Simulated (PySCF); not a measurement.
# C3H6O2 (glycidol) at 6 levels

Wanted: a comparison of 6 runs (HF/3-21G, HF/def2-SVP, HF/def2-TZVP, B3LYP/6-31G*, BP86/6-31+G*, CCSD(T)/6-31G) of C3H6O2 (glycidol). Input form: a Python script.

The results are computed with PySCF 2.14.0.

### Step 1. The structure to begin with

C3H6O2 has 11 atoms, charge 0, and is taken as a singlet. SMILES: `OCC1CO1`. The shape is that of a PBE0-D4/def2-TZVP optimisation. This is a higher conformer, about 13 kJ/mol above the lowest found by a separate search.

Bond lengths: O1–C2 1.408 Å, C2–C3 1.496 Å, C3–C4 1.458 Å, C3–O5 1.425 Å, C4–O5 1.418 Å, O1–H6 0.962 Å, C2–H7 1.093 Å, C2–H8 1.099 Å, C3–H9 1.089 Å, C4–H10 1.087 Å, C4–H11 1.088 Å. Some angles: O1–C2–C3 111.7°, C2–C3–C4 121.6°, C2–C3–O5 114.8°, C4–C3–O5 58.9°, C3–C4–O5 59.4°, C3–O5–C4 61.7°, O1–C2–H7 106.5°, O1–C2–H8 111.5°, C3–C2–H7 110.0°, C3–C2–H8 109.0°.

### Step 2. Energy and gradient at HF/3-21G (run 1)

The input, job.py:

```python
import pyscf.grad
from pyscf import gto, scf

mol = gto.M(
    atom='''
O       -1.152000       0.694600       1.643600
C       -0.656400      -0.326500       0.809700
C        0.568200       0.109600       0.068900
C        0.807800      -0.287400      -1.313200
O        0.325600       1.010400      -1.008800
H       -1.339300       1.456100       1.086300
H       -0.418100      -1.171000       1.461900
H       -1.414100      -0.658000       0.086200
H        1.421000       0.385400       0.687500
H        1.826500      -0.328400      -1.689700
H        0.096200      -0.941600      -1.811700
''',
    basis='3-21g',
    verbose=3,
    max_memory=1860,
    charge=0,
)

mf = scf.RHF(mol)
mf.conv_tol = 1e-10
mf.kernel()
if not mf.converged:
    mf = mf.newton().run(mf.mo_coeff, mf.mo_occ)

e_tot = mf.e_tot
print('E = %.10f Eh' % e_tot)
grad = mf.Gradients().kernel()
mf.analyze()
```

Command:

```
OMP_NUM_THREADS=1 python job.py
```

The log of the run:

```text
converged SCF energy = -265.253380177211
[... 10 lines left out ...]
MO #1   energy= -20.4787456188033  occ= 2
[... 6 lines left out ...]
MO #8   energy= -1.00411856504642  occ= 2
[... 6 lines left out ...]
MO #15  energy= -0.572751815386573 occ= 2
[... 6 lines left out ...]
MO #22  energy= 0.273475427352979  occ= 0
[... 6 lines left out ...]
MO #29  energy= 0.459965032435501  occ= 0
[... 6 lines left out ...]
MO #36  energy= 1.02911041577059   occ= 0
[... 6 lines left out ...]
MO #43  energy= 1.33022861283546   occ= 0
[... 6 lines left out ...]
MO #50  energy= 1.95396998073027   occ= 0
[... 6 lines left out ...]
MO #57  energy= 3.43246550203781   occ= 0
[... 12 lines left out ...]
Dipole moment(X, Y, Z, Debye):  1.04162, -2.13581, -1.17916
```

Run time: 5.1 s. Hardware: 1 thread of Intel Xeon at 2.50GHz (Skylake/Cascade Lake), shared host; peak memory 0.13 GiB.

### Step 3. Energy and gradient at HF/def2-SVP (run 2)

The input, calc.py:

```python
import pyscf.grad
from pyscf import gto

mol = gto.M(
    atom='''
O     -1.152000     0.694600     1.643600
C     -0.656400    -0.326500     0.809700
C      0.568200     0.109600     0.068900
C      0.807800    -0.287400    -1.313200
O      0.325600     1.010400    -1.008800
H     -1.339300     1.456100     1.086300
H     -0.418100    -1.171000     1.461900
H     -1.414100    -0.658000     0.086200
H      1.421000     0.385400     0.687500
H      1.826500    -0.328400    -1.689700
H      0.096200    -0.941600    -1.811700
''',
    spin=0,
    basis='def2-svp',
    max_memory=1860,
    verbose=4,
)

hf = mol.RHF()
hf.conv_tol = 1e-10
hf.kernel()
if not hf.converged:
    hf = hf.newton().run(hf.mo_coeff, hf.mo_occ)

e_final = hf.e_tot
print('Final energy', e_final)
grad = hf.Gradients().kernel()
dip = hf.dip_moment()
pop, q = hf.mulliken_pop()
```

Command:

```
OMP_NUM_THREADS=1 python calc.py
```

The log of the run:

```text
PySCF version 2.14.0

[... 67 lines left out ...]
converged SCF energy = -266.557898280223
Final energy -266.55789828022296
[... 11 lines left out ...]
Dipole moment(X, Y, Z, Debye):  0.91395, -1.96037, -1.02668
[... 112 lines left out ...]
charge of   10H =      0.04789
```

It took 24 s on 1 thread of Intel Xeon at 2.50GHz (Skylake/Cascade Lake), shared host; peak memory 0.21 GiB.

Runs 3 to 5 aren't shown in full; the table further down has their settings and results.

### Step 4. A single-point energy at CCSD(T)/6-31G (run 6)

The input, calc.py:

```python
from pyscf import gto, scf, cc

molecule = gto.Mole()
molecule.atom = '''
O     -1.152000     0.694600     1.643600
C     -0.656400    -0.326500     0.809700
C      0.568200     0.109600     0.068900
C      0.807800    -0.287400    -1.313200
O      0.325600     1.010400    -1.008800
H     -1.339300     1.456100     1.086300
H     -0.418100    -1.171000     1.461900
H     -1.414100    -0.658000     0.086200
H      1.421000     0.385400     0.687500
H      1.826500    -0.328400    -1.689700
H      0.096200    -0.941600    -1.811700
'''
molecule.verbose = 4
molecule.max_memory = 1860
molecule.spin = 0
molecule.basis = '6-31g'
molecule.build()

mf = scf.RHF(molecule)
mf.conv_tol = 1e-10
mf.kernel()
if not mf.converged:
    mf = mf.newton().run(mf.mo_coeff, mf.mo_occ)

mycc = cc.CCSD(mf, frozen=5)
mycc.kernel()
e_t = mycc.ccsd_t()
e_tot = mycc.e_tot + e_t
print('E = %.10f Eh' % e_tot)
dip = mf.dip_moment()
pop, q = mf.mulliken_pop()
```

Command:

```
OMP_NUM_THREADS=1 python calc.py
```

The log of the run:

```text
PySCF version 2.14.0

[... 67 lines left out ...]
converged SCF energy = -266.623755060789
[... 12 lines left out ...]
Init t2, MP2 energy = -267.134533165366  E_corr(MP2) -0.510778104576924
[... 12 lines left out ...]
CCSD converged
[... 3 lines left out ...]
Dipole moment(X, Y, Z, Debye):  1.17358, -2.40124, -1.33087
[... 69 lines left out ...]
charge of   10H =      0.18655
```

Wall time 13 s (1 thread of Intel Xeon at 2.50GHz (Skylake/Cascade Lake), shared host); peak memory 0.19 GiB.

### Step 5. All runs side by side

```csv
run,level,Cartesian functions,integration grid,task,energy (Eh),dipole moment (D) of the reference,HOMO energy (eV),LUMO energy (eV),wall time
1,HF/3-21G,no,–,gradient,-265.253380,2.65,-11.65,7.09,5.1 s
2,HF/def2-SVP,no,–,gradient,-266.557898,2.39,-11.96,5.12,24 s
3,HF/def2-TZVP,no,–,gradient,-266.872491,2.26,-11.98,4.20,3.2 min
4,B3LYP/6-31G* (Cartesian functions),yes,5,gradient,-268.312484,1.87,-7.17,2.15,70 s
5,BP86/6-31+G* (spherical functions),no,5,gradient,-268.323903,2.08,-6.29,-0.09,98 s
6,CCSD(T)/6-31G,no,–,energy,-267.182005,2.99,-11.99,6.18,13 s
```

### Step 6. Results

| quantity | value |
| --- | --- |
| run 6: total energy | -267.18201 Eh |
| run 6: dipole moment (Hartree–Fock density) | 2.99 D |
| run 6: HOMO energy (Hartree–Fock orbitals) | -11.99 eV |
| run 6: LUMO energy (Hartree–Fock orbitals) | 6.18 eV |
| run 6: HOMO–LUMO gap (Hartree–Fock orbitals) | 18.17 eV |
| run 6: correlation energy (5 core orbitals frozen) | -558.3 mEh |
| run 6: (T) correction | -12.66 mEh |
| run 6: T1 diagnostic | 0.010 |

In words: Among the runs that give it from their own density at one geometry, the dipole moment runs from 1.87 D (B3LYP/6-31G*) to 2.65 D (HF/3-21G). The two ends differ in method and basis. Among the like runs compared (one geometry, species and surroundings), the HOMO–LUMO gap runs from 6.20 eV (BP86/6-31+G*) to 18.74 eV (HF/3-21G). Totals of different functionals can't be ranked against each other. All runs together took 6.6 min, the longest 3.2 min.
